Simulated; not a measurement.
Consider the formal exchange of groups at a C–O bond: `CCOC#N` + `C=C=O` → `N#CC=C=O` + `CCO`.

Computed with an electronic-structure code on PBE0-D4/def2-TZVP structures; ΔE is electronic, products minus reactants. CBS: MP2 limit from def2 TZ/QZ plus the TZ coupled-cluster correction, frozen cores. This one scheme is used for every species. DFT in def2-TZVPP. One conformer a species, not always the lowest.

`CCOC#N`:

```xyz
10

C     0.558    0.552    0.810
C    -0.384   -0.556    0.432
O    -1.170   -0.213   -0.749
C    -0.496   -0.081   -1.829
N     0.087    0.042   -2.819
H     1.112    0.263    1.706
H     0.014    1.474    1.023
H     1.280    0.743    0.013
H     0.140   -1.491    0.221
H    -1.142   -0.734    1.192
```

`C=C=O`:

```xyz
5

C     0.161   -0.292    0.427
C    -0.227    0.413   -0.603
O    -0.570    1.038   -1.514
H     1.086   -0.847    0.373
H    -0.450   -0.312    1.317
```

`N#CC=C=O`:

```xyz
6

N     0.981    1.269    1.730
C     0.658    0.658    0.807
C     0.290   -0.087   -0.332
C    -0.936   -0.564   -0.469
O    -1.992   -0.988   -0.610
H     0.999   -0.288   -1.125
```

`CCO`:

```xyz
9

C    -0.026    0.906    0.114
C    -0.288   -0.521   -0.316
O     0.822   -1.370   -0.110
H    -0.887    1.542   -0.106
H     0.845    1.310   -0.406
H     0.162    0.964    1.191
H    -0.492   -0.562   -1.388
H    -1.179   -0.913    0.196
H     1.043   -1.355    0.825
```

| level | ΔE (kJ/mol) | difference from CCSD(T)/CBS |
| --- | --- | --- |
| LDA (SPW92) | -39.3 | 11.9 |
| PBE-D4 | -44.1 | 7.1 |
| r2SCANh-D4 | -43.0 | 8.2 |
| CAM-B3LYP-D4 | -42.8 | 8.4 |
| ωB97M-V | -45.3 | 5.9 |
| revPBE | -46.8 | 4.4 |
| BLYP | -45.0 | 6.2 |
| PBE0 | -46.5 | 4.7 |
| BHLYP | -45.8 | 5.4 |
| CAM-B3LYP | -43.7 | 7.5 |
| LC-ωPBE | -45.0 | 6.2 |
| CCSD/def2-SVP | -49.2 | 2.0 |
| CCSD(T)/def2-SVP | -47.8 | 3.4 |
| MP2/def2-TZVPP | -55.2 | -4.0 |
| SCS-MP2/def2-QZVPP | -54.8 | -3.6 |
| HF/CBS(def2) | -43.2 | 8.0 |
| CCSD(T)/CBS | -51.2 | 0 |

Largest T1 diagnostic among the species: 0.017.

At CCSD(T), def2-SVP lies +3.4 kJ/mol from the extrapolated value and def2-TZVPP +1.6 kJ/mol. In def2-TZVPP, CCSD(T) changes the Hartree–Fock value by −6.4 kJ/mol (the triples alone add +0.6 kJ/mol) and MP2 changes it by −12.0 kJ/mol. Leaving LDA and LC-ωPBE aside and taking each functional with its dispersion term where it has one, the values, not all of them listed here, spread over 6.9 kJ/mol, from PBE-QIDH to r2SCAN-D4. LDA lies +5.7 kJ/mol from PBE without D4.

CCSD(T)/CBS has its own doubt, a few kJ/mol and more with outer-core shells, so smaller differences from it don't rank the levels.

Wall-clock times of runs on species here (5 to 10 atoms): PBE-D4/def2-TZVPP single point (4 runs), 0.85 to 2.1 s each on 2 to 4 threads; CAM-B3LYP-D4/def2-TZVPP single point (4 runs), 0.9 to 2.4 s each on 2 to 4 threads; r2SCANh-D4/def2-TZVPP single point (4 runs), 1.6 to 3.4 s each on 2 to 4 threads; B97M-V/def2-TZVPP single point (4 runs), 2.5 to 5.5 s each on 2 to 4 threads; PBE0-D4/def2-TZVP relaxation (4 runs), 6 to 14 s each on 2 to 4 threads; CCSD(T)/def2-QZVPP single point, 61 s on 2 threads. They ran on AMD EPYC 9R45 or Arm Neoverse V1 (where recorded). Some hosts were shared, and the program was a development build.
